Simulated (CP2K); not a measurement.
# C3H7O (SMILES C[C](C)O): GFN2-xTB

Aim: the vertical ionisation energy of C3H7O at GFN2-xTB, from 2 runs. 

Program for the calculation: CP2K 2026.2.

4 further runs of the same task are left out: 4 set aside as unsound or not needed.

### 1 Starting point

C3H7O has 11 atoms, charge 0, and is taken as a doublet. As SMILES, `C[C](C)O`. The shape is that of a GFN2-xTB optimisation. This is one conformer, not always the lowest.

Bond lengths: C1–C2 1.488 Å, C2–C3 1.486 Å, C2–O4 1.384 Å, C1–H5 1.092 Å, C1–H6 1.087 Å, C1–H7 1.100 Å, C3–H8 1.089 Å, C3–H9 1.098 Å, C3–H10 1.087 Å, O4–H11 0.963 Å. Some angles: C1–C2–C3 121.2°, C1–C2–O4 118.7°, C3–C2–O4 114.6°, C2–C1–H5 111.1°, C2–C1–H6 109.8°, C2–C1–H7 112.3°, C2–C3–H8 110.5°, C2–C3–H9 112.0°, C2–C3–H10 109.3°, C2–O4–H11 109.2°.

### 2 The energy at GFN2-xTB

Contents of run.inp:

```
&GLOBAL
 PROJECT_NAME run
 RUN_TYPE ENERGY
 PRINT_LEVEL MEDIUM
&END

&FORCE_EVAL
 METHOD Quickstep
 &DFT
  MULTIPLICITY 2
  UNRESTRICTED_KOHN_SHAM T
  &QS
   METHOD XTB
   EPS_DEFAULT 1.0E-10
   &XTB
    GFN_TYPE TBLITE
    &TBLITE
     METHOD GFN2
    &END
    CHECK_ATOMIC_CHARGES F
   &END
  &END
  &POISSON
   PERIODIC NONE
   POISSON_SOLVER ANALYTIC
  &END
  &SCF
   SCF_GUESS ATOMIC
   EPS_SCF 1.0E-07
   MAX_SCF 150
   ADDED_MOS 8
   &DIAGONALIZATION
    ALGORITHM STANDARD
   &END
   &MIXING
    METHOD DIRECT_P_MIXING
    ALPHA 0.4
   &END
   &SMEAR ON
    METHOD FERMI_DIRAC
    ELECTRONIC_TEMPERATURE [K] 300
   &END
  &END
  &PRINT
   &MOMENTS
    PERIODIC F
    REFERENCE COM
    MAX_MOMENT 1
   &END
   &MO ON
    ENERGIES T
    OCCUPATION_NUMBERS T
    NDIGITS 6
    &EACH
     QS_SCF 0
    &END
    ADD_LAST NUMERIC
   &END
   &HIRSHFELD OFF
   &END
  &END
 &END
 &SUBSYS
  &CELL
   ABC 11.3 11.4 11.5
   PERIODIC NONE
  &END
  &COORD
   C     -0.512240     0.840840    -0.814540
   C     -0.222720    -0.319520     0.070520
   C      0.776370    -0.221980     1.166150
   O     -0.412620    -1.597650    -0.425390
   H     -1.476560     0.723930    -1.312630
   H     -0.535700     1.755520    -0.226960
   H      0.249630     0.969330    -1.597200
   H      0.506210     0.573110     1.860260
   H      1.782700    -0.002090     0.787360
   H      0.816500    -1.167200     1.700450
   H     -0.971570    -1.554280    -1.208020
  &END
  &TOPOLOGY
   &CENTER_COORDINATES
   &END
  &END
 &END
&END
```

On the command line:

```bash
OMP_NUM_THREADS=1 cp2k.psmp -i run.inp > run.out 2>&1
```

What it wrote, cut to the lines that bear on the results:

```text
CP2K| version string:                                       CP2K version 2026.2
[...]
 GLOBAL| Method name                                                        CP2K
[...]
 GLOBAL| Run type                                                         ENERGY
[...]
                             - Atoms:                                         11
[...]
                             - Spherical basis functions:                     23
[...]
 Number of electrons:                                                         13
[...]
  *** SCF run converged in    15 steps ***
[...]
  Fermi energy:                                                -0.26619705351082
[...]
 TB_DIPOLE| Moment [Debye]         -0.37832322       0.92392663      -0.56829451
 TB_DIPOLE| Derivative [a.u.]       0.00000000       0.00000000       0.00000000
[...]
 ENERGY| Total FORCE_EVAL ( QS ) energy [hartree]            -13.990393086523241
[...]
```

It took 0.48 s on 1 thread of Arm Neoverse N1, shared host; peak memory 0.14 GiB.

### 3 The singlet cation

Contents of run.inp:

```
&global
  project_name run
  run_type ENERGY
  print_level MEDIUM
&end

&force_eval
  method QUICKSTEP
  &dft
    charge 1
    multiplicity 1
    &qs
      method XTB
      eps_default 1.0E-10
      &xtb
        gfn_type TBLITE
        &tblite
          method GFN2
        &end
        check_atomic_charges F
      &end
    &end
    ! cluster boundary conditions
    &poisson
      periodic NONE
      poisson_solver ANALYTIC
    &end
    &scf
      scf_guess ATOMIC
      eps_scf 1.0E-07
      max_scf 150
      added_mos 2
      &diagonalization
        algorithm STANDARD
      &end
      &mixing
        method DIRECT_P_MIXING
        alpha 0.4
      &end
      &smear ON
        method FERMI_DIRAC
        electronic_temperature [K] 300
      &end
    &end
    ! extra output
    &print
      &moments
        periodic F
        reference COM
        max_moment 1
      &end
      &mo ON
        energies T
        occupation_numbers T
        ndigits 6
        &each
          qs_scf 0
        &end
        add_last NUMERIC
      &end
      &hirshfeld OFF
      &end
    &end
  &end
  ! structure
  &subsys
    &cell
      abc [angstrom] 11.3 11.4 11.5
      periodic NONE
    &end
    &coord
      C     -0.512240     0.840840    -0.814540
      C     -0.222720    -0.319520     0.070520
      C      0.776370    -0.221980     1.166150
      O     -0.412620    -1.597650    -0.425390
      H     -1.476560     0.723930    -1.312630
      H     -0.535700     1.755520    -0.226960
      H      0.249630     0.969330    -1.597200
      H      0.506210     0.573110     1.860260
      H      1.782700    -0.002090     0.787360
      H      0.816500    -1.167200     1.700450
      H     -0.971570    -1.554280    -1.208020
    &end
    &topology
      &center_coordinates
      &end
    &end
  &end
&end
```

On the command line:

```bash
OMP_NUM_THREADS=1 cp2k.psmp -i run.inp -o run.out
```

What it wrote, cut to the lines that bear on the results:

```text
CP2K| version string:                                       CP2K version 2026.2
[...]
 GLOBAL| Method name                                                        CP2K
[...]
 GLOBAL| Run type                                                         ENERGY
[...]
                             - Atoms:                                         11
[...]
                             - Spherical basis functions:                     23
[...]
 Number of electrons:                                                         24
[...]
  *** SCF run converged in    16 steps ***
[...]
  Fermi energy:                                                -0.57644121026711
[...]
 TB_DIPOLE| Moment [Debye]          0.25326465       1.89903596      -0.76436469
 TB_DIPOLE| Derivative [a.u.]       0.00000000       0.00000000       0.00000000
[...]
 ENERGY| Total FORCE_EVAL ( QS ) energy [hartree]            -13.576258079539834
[...]
```

Wall time 0.45 s (1 thread of Arm Neoverse N1, shared host); peak memory 0.14 GiB.

### 4 What came out

Level: GFN2-xTB.

| quantity | value |
| --- | --- |
| doublet C3H7O: total energy | -13.99039 Eh |
| doublet C3H7O: dipole moment (from atomic charges alone) | 1.15 D |
| doublet C3H7O: HOMO energy (highest over α and β) | -7.65 eV |
| doublet C3H7O: LUMO energy (lowest over α and β) | -6.83 eV |
| singlet cation: total energy | -13.57626 Eh |
| singlet cation: HOMO energy | -18.19 eV |
| singlet cation: LUMO energy | -14.79 eV |
| singlet cation: HOMO–LUMO gap | 3.40 eV |
| vertical ionisation energy (to the singlet cation) | 11.269 eV |

In words: Removing an electron at fixed nuclei costs 11.27 eV (1087 kJ/mol). Only the singlet of the ionised species was computed; a triplet could lie lower. No empirical shift is applied, and without it xTB methods put this difference several eV too high. The dipole (doublet C3H7O) comes from point charges on the atoms alone, without atomic dipoles, so it is partial.
